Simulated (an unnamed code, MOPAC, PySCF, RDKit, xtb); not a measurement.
Pair of molecules: CH4O (SMILES CO) (first 6 atoms) with CH4O (SMILES CO); geometry from B3LYP-D3(BJ)/def2-TZVP.
(charge 0, multiplicity 1):
```xyz
12

C      0.6797     0.1544    -0.0606
O     -0.5137     0.2117     0.7240
H      1.0178    -0.8747    -0.2069
H      1.4433     0.6947     0.4946
H      0.5400     0.6363    -1.0319
H     -1.2129    -0.2705     0.2708
C      0.4891     0.1779     4.1591
O      0.3879    -0.8580     3.2013
H      1.0877     1.0234     3.7975
H      0.9830    -0.2352     5.0391
H     -0.4929     0.5586     4.4653
H     -0.0373    -0.5000     2.4055
```

```json
[
 {"level": "MMFF94", "interaction energy (kJ/mol)": "-22.3", "minus MP2/CBS(aug-cc-pVDZ, aug-cc-pVTZ) + ΔCCSD(T)/aug-cc-pVDZ": "1.5", "cost": "-"},
 {"level": "UFF", "interaction energy (kJ/mol)": "102.7", "minus MP2/CBS(aug-cc-pVDZ, aug-cc-pVTZ) + ΔCCSD(T)/aug-cc-pVDZ": "126.4", "cost": "-"},
 {"level": "AM1", "interaction energy (kJ/mol)": "-6.4", "minus MP2/CBS(aug-cc-pVDZ, aug-cc-pVTZ) + ΔCCSD(T)/aug-cc-pVDZ": "17.3", "cost": "-"},
 {"level": "PM3", "interaction energy (kJ/mol)": "-11.0", "minus MP2/CBS(aug-cc-pVDZ, aug-cc-pVTZ) + ΔCCSD(T)/aug-cc-pVDZ": "12.8", "cost": "-"},
 {"level": "PM7", "interaction energy (kJ/mol)": "-20.0", "minus MP2/CBS(aug-cc-pVDZ, aug-cc-pVTZ) + ΔCCSD(T)/aug-cc-pVDZ": "3.8", "cost": "-"},
 {"level": "GFN1-xTB", "interaction energy (kJ/mol)": "-19.4", "minus MP2/CBS(aug-cc-pVDZ, aug-cc-pVTZ) + ΔCCSD(T)/aug-cc-pVDZ": "4.3", "cost": "-"},
 {"level": "GFN2-xTB", "interaction energy (kJ/mol)": "-20.0", "minus MP2/CBS(aug-cc-pVDZ, aug-cc-pVTZ) + ΔCCSD(T)/aug-cc-pVDZ": "3.8", "cost": "-"},
 {"level": "HF/3-21G (no counterpoise)", "interaction energy (kJ/mol)": "-43.6", "minus MP2/CBS(aug-cc-pVDZ, aug-cc-pVTZ) + ΔCCSD(T)/aug-cc-pVDZ": "-19.9", "cost": "-"},
 {"level": "HF/6-31G*", "interaction energy (kJ/mol)": "-17.7", "minus MP2/CBS(aug-cc-pVDZ, aug-cc-pVTZ) + ΔCCSD(T)/aug-cc-pVDZ": "6.0", "cost": "-"},
 {"level": "HF/6-31G* (no counterpoise)", "interaction energy (kJ/mol)": "-23.4", "minus MP2/CBS(aug-cc-pVDZ, aug-cc-pVTZ) + ΔCCSD(T)/aug-cc-pVDZ": "0.3", "cost": "-"},
 {"level": "HF/aug-cc-pVDZ", "interaction energy (kJ/mol)": "-14.2", "minus MP2/CBS(aug-cc-pVDZ, aug-cc-pVTZ) + ΔCCSD(T)/aug-cc-pVDZ": "9.6", "cost": "-"},
 {"level": "SVWN5/def2-TZVPPD", "interaction energy (kJ/mol)": "-36.5", "minus MP2/CBS(aug-cc-pVDZ, aug-cc-pVTZ) + ΔCCSD(T)/aug-cc-pVDZ": "-12.7", "cost": "×0.7"},
 {"level": "PBE-D4/def2-TZVPPD", "interaction energy (kJ/mol)": "-25.5", "minus MP2/CBS(aug-cc-pVDZ, aug-cc-pVTZ) + ΔCCSD(T)/aug-cc-pVDZ": "-1.7", "cost": "×1"},
 {"level": "BLYP/def2-TZVPPD", "interaction energy (kJ/mol)": "-16.2", "minus MP2/CBS(aug-cc-pVDZ, aug-cc-pVTZ) + ΔCCSD(T)/aug-cc-pVDZ": "7.6", "cost": "×0.9"},
 {"level": "BLYP-D4/def2-TZVPPD", "interaction energy (kJ/mol)": "-23.8", "minus MP2/CBS(aug-cc-pVDZ, aug-cc-pVTZ) + ΔCCSD(T)/aug-cc-pVDZ": "-0.1", "cost": "×0.9"},
 {"level": "revPBE/def2-TZVPPD", "interaction energy (kJ/mol)": "-13.3", "minus MP2/CBS(aug-cc-pVDZ, aug-cc-pVTZ) + ΔCCSD(T)/aug-cc-pVDZ": "10.5", "cost": "×0.8"},
 {"level": "revPBE-D4/def2-TZVPPD", "interaction energy (kJ/mol)": "-22.5", "minus MP2/CBS(aug-cc-pVDZ, aug-cc-pVTZ) + ΔCCSD(T)/aug-cc-pVDZ": "1.2", "cost": "×0.8"},
 {"level": "r2SCAN/def2-TZVPPD", "interaction energy (kJ/mol)": "-23.7", "minus MP2/CBS(aug-cc-pVDZ, aug-cc-pVTZ) + ΔCCSD(T)/aug-cc-pVDZ": "0.0", "cost": "×1"},
 {"level": "r2SCAN-D3(BJ)/def2-TZVPPD", "interaction energy (kJ/mol)": "-25.4", "minus MP2/CBS(aug-cc-pVDZ, aug-cc-pVTZ) + ΔCCSD(T)/aug-cc-pVDZ": "-1.6", "cost": "×1"},
 {"level": "r2SCAN-D4/def2-TZVPPD", "interaction energy (kJ/mol)": "-25.3", "minus MP2/CBS(aug-cc-pVDZ, aug-cc-pVTZ) + ΔCCSD(T)/aug-cc-pVDZ": "-1.5", "cost": "×1"},
 {"level": "B97M-V/def2-TZVPPD", "interaction energy (kJ/mol)": "-23.5", "minus MP2/CBS(aug-cc-pVDZ, aug-cc-pVTZ) + ΔCCSD(T)/aug-cc-pVDZ": "0.3", "cost": "×2"},
 {"level": "B3LYP/6-31G* (no counterpoise)", "interaction energy (kJ/mol)": "-31.0", "minus MP2/CBS(aug-cc-pVDZ, aug-cc-pVTZ) + ΔCCSD(T)/aug-cc-pVDZ": "-7.3", "cost": "-"},
 {"level": "B3LYP/6-311+G** (no counterpoise)", "interaction energy (kJ/mol)": "-23.5", "minus MP2/CBS(aug-cc-pVDZ, aug-cc-pVTZ) + ΔCCSD(T)/aug-cc-pVDZ": "0.2", "cost": "-"},
 {"level": "B3LYP/def2-TZVPPD", "interaction energy (kJ/mol)": "-18.9", "minus MP2/CBS(aug-cc-pVDZ, aug-cc-pVTZ) + ΔCCSD(T)/aug-cc-pVDZ": "4.9", "cost": "×1"},
 {"level": "B3LYP-D3(BJ)/def2-TZVPPD", "interaction energy (kJ/mol)": "-24.9", "minus MP2/CBS(aug-cc-pVDZ, aug-cc-pVTZ) + ΔCCSD(T)/aug-cc-pVDZ": "-1.1", "cost": "×1"},
 {"level": "B3LYP-D4/def2-TZVPPD", "interaction energy (kJ/mol)": "-24.9", "minus MP2/CBS(aug-cc-pVDZ, aug-cc-pVTZ) + ΔCCSD(T)/aug-cc-pVDZ": "-1.1", "cost": "×1"},
 {"level": "PBE0/def2-TZVPPD", "interaction energy (kJ/mol)": "-21.5", "minus MP2/CBS(aug-cc-pVDZ, aug-cc-pVTZ) + ΔCCSD(T)/aug-cc-pVDZ": "2.3", "cost": "×1"},
 {"level": "PBE0-D3(BJ)/def2-TZVPPD", "interaction energy (kJ/mol)": "-25.2", "minus MP2/CBS(aug-cc-pVDZ, aug-cc-pVTZ) + ΔCCSD(T)/aug-cc-pVDZ": "-1.4", "cost": "×1"},
 {"level": "BHLYP/def2-TZVPPD", "interaction energy (kJ/mol)": "-21.3", "minus MP2/CBS(aug-cc-pVDZ, aug-cc-pVTZ) + ΔCCSD(T)/aug-cc-pVDZ": "2.4", "cost": "×1"},
 {"level": "BHLYP-D3(BJ)/def2-TZVPPD", "interaction energy (kJ/mol)": "-25.9", "minus MP2/CBS(aug-cc-pVDZ, aug-cc-pVTZ) + ΔCCSD(T)/aug-cc-pVDZ": "-2.1", "cost": "×1"},
 {"level": "BHLYP-D4/def2-TZVPPD", "interaction energy (kJ/mol)": "-25.8", "minus MP2/CBS(aug-cc-pVDZ, aug-cc-pVTZ) + ΔCCSD(T)/aug-cc-pVDZ": "-2.0", "cost": "×1"},
 {"level": "M06-2X/6-31G* (no counterpoise)", "interaction energy (kJ/mol)": "-33.8", "minus MP2/CBS(aug-cc-pVDZ, aug-cc-pVTZ) + ΔCCSD(T)/aug-cc-pVDZ": "-10.1", "cost": "-"},
 {"level": "CAM-B3LYP/def2-TZVPPD", "interaction energy (kJ/mol)": "-22.8", "minus MP2/CBS(aug-cc-pVDZ, aug-cc-pVTZ) + ΔCCSD(T)/aug-cc-pVDZ": "1.0", "cost": "×1"},
 {"level": "CAM-B3LYP-D4/def2-TZVPPD", "interaction energy (kJ/mol)": "-26.6", "minus MP2/CBS(aug-cc-pVDZ, aug-cc-pVTZ) + ΔCCSD(T)/aug-cc-pVDZ": "-2.9", "cost": "×1"},
 {"level": "wB97X-V/def2-TZVPPD", "interaction energy (kJ/mol)": "-24.0", "minus MP2/CBS(aug-cc-pVDZ, aug-cc-pVTZ) + ΔCCSD(T)/aug-cc-pVDZ": "-0.2", "cost": "×2"},
 {"level": "MP2/6-31G* (no counterpoise)", "interaction energy (kJ/mol)": "-33.1", "minus MP2/CBS(aug-cc-pVDZ, aug-cc-pVTZ) + ΔCCSD(T)/aug-cc-pVDZ": "-9.4", "cost": "-"},
 {"level": "MP2/aug-cc-pVDZ", "interaction energy (kJ/mol)": "-21.7", "minus MP2/CBS(aug-cc-pVDZ, aug-cc-pVTZ) + ΔCCSD(T)/aug-cc-pVDZ": "2.1", "cost": "-"},
 {"level": "SCS-MP2/aug-cc-pVDZ", "interaction energy (kJ/mol)": "-18.8", "minus MP2/CBS(aug-cc-pVDZ, aug-cc-pVTZ) + ΔCCSD(T)/aug-cc-pVDZ": "5.0", "cost": "-"},
 {"level": "CCSD/aug-cc-pVDZ", "interaction energy (kJ/mol)": "-19.9", "minus MP2/CBS(aug-cc-pVDZ, aug-cc-pVTZ) + ΔCCSD(T)/aug-cc-pVDZ": "3.8", "cost": "-"},
 {"level": "MP2/CBS(aug-cc-pVDZ, aug-cc-pVTZ) + ΔCCSD(T)/aug-cc-pVDZ", "interaction energy (kJ/mol)": "-23.7", "minus MP2/CBS(aug-cc-pVDZ, aug-cc-pVTZ) + ΔCCSD(T)/aug-cc-pVDZ": "0.0", "cost": "×10"}
]
```

 The comparison column counts from a level with limits of its own.

The rows run from -43.6 (HF/3-21G (no counterpoise)) to 102.7 kJ/mol (UFF). The dispersion term adds -7.6 in BLYP-D4, -9.2 in revPBE-D4, -1.7 in r2SCAN-D3(BJ). The 10 functionals in def2-TZVPPD without D3 or D4 span 23.2, from SVWN5 to revPBE.

Counterpoise-corrected where a basis set is named; no monomer relaxation. Rows marked so take none. RDKit's UFF carries no charges.

Cores are frozen in the correlated methods. CBS(a, b) extrapolates the correlation energy as X⁻³ and adds the Hartree–Fock energy of set b. Rows in 3-21G, 6-311+G**, 6-31G* carry no dispersion term and start afresh at each structure (6-31G* with six Cartesian d functions). MP2/6-31G* freezes PySCF's default core. The state that AM1, PM3, PM7 reach isn't checked; PM7 holds dispersion and hydrogen-bond terms.

Programs: unnamed code (Gaussian basis) for Hartree–Fock, density functionals and correlated methods; MOPAC for AM1, PM3, PM7 (differences of heats of formation); PySCF for 3-21G rows, 6-311+G** rows, 6-31G* rows, the dispersion terms; RDKit for the force fields; xtb for the GFN methods. Each number belongs to the level named beside it.

Costs are rough ratios of core time to PBE/def2-TZVPPD (about 13 s over the structures, on one shared machine); a dash marks a level with no comparable run of its own.

The unnamed code is a first-principles code.
